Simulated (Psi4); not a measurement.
# CH5Al (SMILES [CH3][AlH2]): PBE0/def2-TZVP

What is the energy change on altering one bond length of CH5Al at PBE0/def2-TZVP? 

Program for the calculation: Psi4 1.11.

### 1 The system as given

CH5Al has 7 atoms, charge 0, and is taken as a singlet. As SMILES, `[CH3][AlH2]`. Geometry: relaxed at PBE0-D4/def2-TZVP.

Bond lengths: C1–Al2 1.950 Å, C1–H3 1.093 Å, C1–H4 1.097 Å, C1–H5 1.093 Å, Al2–H6 1.590 Å, Al2–H7 1.590 Å. Angles: C1–Al2–H6 120.6°, C1–Al2–H7 120.6°, Al2–C1–H3 112.6°, Al2–C1–H4 109.5°, Al2–C1–H5 112.5°, H6–Al2–H7 118.8°, H3–C1–H4 106.7°, H3–C1–H5 108.6°, H4–C1–H5 106.6°.

### 2 The energy at PBE0/def2-TZVP

Input file input.in:

```
memory 1.6 GB

molecule m {
  0 1
  C     -0.84754217    -1.31449349    -0.67179764
  Al     1.06372684     1.47077384     0.80256669
  H     -2.00896784    -2.30470998     0.71960771
  H     -2.14370532    -0.57901208    -2.11309175
  H      0.36547303    -2.69380459    -1.61684967
  H      0.03023562     2.92775268     3.21895948
  H      3.65624211     2.36518122    -0.42594427
  units bohr
  symmetry c1
  no_reorient
  no_com
}

set basis def2-TZVP
set puream true
set e_convergence 1e-09
set d_convergence 1e-08
set scf_type pk
set dft_radial_points 99
set dft_spherical_points 590

e, wfn = energy('pbe0', return_wfn=True)
oeprop(wfn, 'MAYER_INDICES', 'QUADRUPOLE', 'LOWDIN_CHARGES', title='PBE0')
```

Run with:

```sh
$ psi4 -i input.in -o input.out -n 1
```

input.out:

```text
[...]
  Running in c1 symmetry.
[...]
  Nuclear repulsion =   50.618451735648492
[...]
  Multiplicity = 1
[...]
  Nalpha       = 12
  Nbeta        = 12
[...]
    Number of basis functions: 98
[...]
   @RKS iter   1:  -283.09456120628806   -3.69551e-01   7.79736e-03 ADIIS/DIIS
[...]
   @RKS iter   9:  -283.37452230918859   -5.46265e-11   7.52903e-09 DIIS
[...]
    Orbital Energies [Eh]
    ---------------------
    Doubly Occupied:
       1A    -56.133728     2A    -10.195882     3A     -4.166664
       4A     -2.702243     5A     -2.693229     6A     -2.692538
       7A     -0.700263     8A     -0.414481     9A     -0.408975
      10A     -0.406482    11A     -0.302781    12A     -0.297126
[...]
  @RKS Final Energy:  -283.37452230918859
   => Energetics <=
    Nuclear Repulsion Energy =             50.6184517356484918
    One-Electron Energy =                -491.9085484927549032
    Two-Electron Energy =                 177.4098191843232257
    DFT Exchange-Correlation Energy =     -19.4942447364053706
    Empirical Dispersion Energy =           0.0000000000000000
    VV10 Nonlocal Energy =                  0.0000000000000000
    Total Energy =                       -283.3745223091885919
[...]
 Multipole Moments:
 ------------------------------------------------------------------------------------
     Multipole            Electronic (a.u.)      Nuclear  (a.u.)        Total (a.u.)
 ------------------------------------------------------------------------------------
 L = 1.  Multiply by 2.5417464519 to convert [e a0] to [Debye]
 Dipole X            :         -8.7953438            8.6424735           -0.1528703
 Dipole Y            :        -11.1776389           10.9485062           -0.2291327
 Dipole Z            :         -6.3021128            6.1852626           -0.1168502
 Magnitude           :                                                    0.2992074
 L = 2.  Multiply by 1.3450342976 to convert [e a0^2] to [Debye ang]
 Quadrupole XX       :        -58.5346534           41.1536740          -17.3809794
 Quadrupole XY       :        -42.4013498           40.6460571           -1.7552927
[...]
```

Run time: 17 s. Hardware: 1 thread of Intel Xeon Platinum 8488C (Sapphire Rapids), shared host; peak memory 0.73 GiB.

### 3 The distorted shape

Input file ch5al.py:

```python
import psi4

psi4.set_memory('1600 MB')
psi4.set_num_threads(1)
psi4.set_output_file('run.log', False)

mol = psi4.geometry("""
0 1
C     -1.23636088    -1.44863381    -0.48754934
Al     0.67490813     1.33663352     0.98681498
H     -2.39778655    -2.43885030     0.90385601
H     -2.53252402    -0.71315240    -1.92884346
H     -0.02334568    -2.82794491    -1.43260138
H     -0.35858309     2.79361237     3.40320778
H      3.65624211     2.36518122    -0.42594427
units bohr
symmetry c1
""")

psi4.set_options({
    'basis': 'def2-TZVP',
    'puream': True,
    'e_convergence': 1e-09,
    'd_convergence': 1e-08,
    'scf_type': 'pk',
    'dft_radial_points': 99,
    'dft_spherical_points': 590,
})

E, wfn = psi4.energy('pbe0', return_wfn=True)
psi4.oeprop(wfn, 'WIBERG_LOWDIN_INDICES', 'MULLIKEN_CHARGES', 'QUADRUPOLE')
print('E =', round(E, 9))
```

Run with:

```sh
$ python ch5al.py
```

run.log:

```text
[...]
  Running in c1 symmetry.
[...]
  Nuclear repulsion =   49.955153200085007
[...]
  Multiplicity = 1
[...]
  Nalpha       = 12
  Nbeta        = 12
[...]
    Number of basis functions: 98
[...]
   @RKS iter   1:  -283.08520991882642   -3.92488e-01   7.78578e-03 DIIS/ADIIS
[...]
   @RKS iter  10:  -283.36441471060880   -1.25056e-12   3.73949e-09 DIIS
[...]
    Orbital Energies [Eh]
    ---------------------
    Doubly Occupied:
       1A    -56.150830     2A    -10.201169     3A     -4.180691
       4A     -2.716230     5A     -2.707478     6A     -2.706574
       7A     -0.704776     8A     -0.413609     9A     -0.411274
      10A     -0.408016    11A     -0.303979    12A     -0.288283
[...]
  @RKS Final Energy:  -283.36441471060880
   => Energetics <=
    Nuclear Repulsion Energy =             49.9551532000850074
    One-Electron Energy =                -490.4272229502007576
    Two-Electron Energy =                 176.5693996499355478
    DFT Exchange-Correlation Energy =     -19.4617446104286529
    Empirical Dispersion Energy =           0.0000000000000000
    VV10 Nonlocal Energy =                  0.0000000000000000
    Total Energy =                       -283.3644147106088553
[...]
 Multipole Moments:
 ------------------------------------------------------------------------------------
     Multipole            Electronic (a.u.)      Nuclear  (a.u.)        Total (a.u.)
 ------------------------------------------------------------------------------------
 L = 1.  Multiply by 2.5417464519 to convert [e a0] to [Debye]
 Dipole X            :          0.8955648           -1.2297969           -0.3342321
 Dipole Y            :          1.5702842           -1.8702828           -0.2999986
 Dipole Z            :          1.1477464           -1.1891744           -0.0414280
 Magnitude           :                                                    0.4510283
 L = 2.  Multiply by 1.3450342976 to convert [e a0^2] to [Debye ang]
 Quadrupole XX       :        -58.8749501           40.8125914          -18.0623587
 Quadrupole XY       :        -39.9027398           38.0336832           -1.8690566
[...]
  Mulliken Charges: (a.u.)
   Center  Symbol    Alpha    Beta     Spin     Total
       1     C     3.30218  3.30218  0.00000 -0.60436
       2    AL     6.30802  6.30802  0.00000  0.38396
       3     H     0.42687  0.42687  0.00000  0.14627
       4     H     0.42963  0.42963  0.00000  0.14074
       5     H     0.42531  0.42531  0.00000  0.14938
       6     H     0.54920  0.54920  0.00000 -0.09839
       7     H     0.55880  0.55880  0.00000 -0.11759
   Total alpha = 12.00000, Total beta = 12.00000, Total charge = -0.00000
  Wiberg Bond Indices using Orthogonal Lowdin Orbitals:
[...]
```

The script printed:

```text
E = -283.364414711
```

Run time: 19 s. Hardware: 1 thread of Intel Xeon Platinum 8488C (Sapphire Rapids), shared host; peak memory 0.73 GiB.

### 4 Outcome

At PBE0/def2-TZVP:

| quantity | value |
| --- | --- |
| first shape: total energy | -283.37452 Eh |
| first shape: dipole moment | 0.76 D |
| first shape: HOMO energy | -8.09 eV |
| first shape: LUMO energy | -1.29 eV |
| first shape: HOMO–LUMO gap | 6.80 eV |
| distorted shape: total energy | -283.36441 Eh |
| distorted shape: dipole moment | 1.15 D |
| distorted shape: HOMO energy | -7.84 eV |
| distorted shape: LUMO energy | -1.38 eV |
| distorted shape: HOMO–LUMO gap | 6.46 eV |
| energy change with the Al2–H7 bond stretched from 1.590 to 1.829 Å | 0.275 eV |

What this shows: With the Al2–H7 bond stretched from 1.590 to 1.829 Å the energy rises by 0.28 eV (26.5 kJ/mol). Mulliken charges (distorted shape) run from -0.60 on C1 to +0.38 on Al2; they depend strongly on the basis.
